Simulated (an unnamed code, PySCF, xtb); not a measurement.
Dimer: HCl (SMILES Cl) (first 2 atoms) with H2S (SMILES S); geometry from B3LYP-D3(BJ)/def2-TZVP.
(charge 0, multiplicity 1):
```xyz
5

Cl     0.554     0.186    -0.627
H      0.473     0.349     0.661
S      0.280     0.429     3.039
H     -0.851    -0.295     3.016
H      1.050    -0.662     3.182
```

```tsv
level	interaction energy (kcal/mol)	minus CCSD(T)/CBS(aug-cc-pV(T+d)Z, aug-cc-pV(Q+d)Z)	cost
GFN1-xTB	-5.58	-2.07	-
GFN2-xTB	-3.11	0.39	-
PBE-D3(BJ)/def2-TZVPPD	-5.01	-1.50	×1
BLYP-D4/def2-TZVPPD	-4.20	-0.70	×0.9
B3LYP/6-31G*	-3.11	0.39	-
B3LYP/6-31G* (no counterpoise)	-3.58	-0.07	-
B3LYP/LANL2DZ (no counterpoise)	-3.49	0.01	-
B3LYP/def2-TZVPPD	-2.85	0.65	×1
B3LYP-D4/def2-TZVPPD	-4.06	-0.56	×1
BHLYP-D4/def2-TZVPPD	-3.76	-0.26	×1
M06-2X/def2-TZVPPD	-3.25	0.25	-
wB97M-V/def2-TZVPPD	-3.38	0.12	×3
B2PLYP/def2-TZVPPD	-3.03	0.47	×2
B2PLYP-D3(BJ)/def2-TZVPPD	-3.74	-0.24	×2
MP2/CBS(aug-cc-pV(T+d)Z, aug-cc-pV(Q+d)Z)	-4.02	-0.52	-
SCS-MP2/aug-cc-pV(Q+d)Z	-3.01	0.50	-
CCSD/aug-cc-pV(D+d)Z	-2.17	1.33	-
CCSD/aug-cc-pV(Q+d)Z	-2.82	0.68	-
CCSD(T)/aug-cc-pV(D+d)Z	-2.50	1.00	×3
CCSD(T)/CBS(aug-cc-pV(T+d)Z, aug-cc-pV(Q+d)Z)	-3.50	0.00	×2000*
```

 The comparison column counts from a level with limits of its own.

The rows run from -5.58 (GFN1-xTB) to -2.17 kcal/mol (CCSD/aug-cc-pV(D+d)Z). The dispersion term adds -1.21 in B3LYP-D4, -0.71 in B2PLYP-D3(BJ). The 4 functionals in def2-TZVPPD without D3 or D4 span 0.53, from wB97M-V to B3LYP.

Counterpoise-corrected where a basis set is named; no monomer relaxation. Rows marked so take none.

Correlated levels freeze the cores. CBS(a, b) extrapolates the correlation energy as X⁻³ and adds the Hartree–Fock energy of set b. Rows in 6-31G*, LANL2DZ carry no dispersion term and start afresh at each structure (6-31G* with six Cartesian d functions). LANL2DZ brings its own core potentials from Na on.

The values were computed with the unnamed code (Gaussian orbitals); PySCF for 6-31G* rows, LANL2DZ rows, M06-2X, the dispersion terms; xtb for the GFN methods. Values without a source in brackets are computed.

Costs are rough ratios of core time to PBE/def2-TZVPPD (about 4 s over the structures, on one shared machine); a dash marks a level with no comparable run of its own. A star marks coupled-cluster runs past 200 virtual orbitals, where the program's memory plan changes under this machine's limit, so their costs aren't comparable with smaller runs.

The unnamed code is a program for electronic structure.
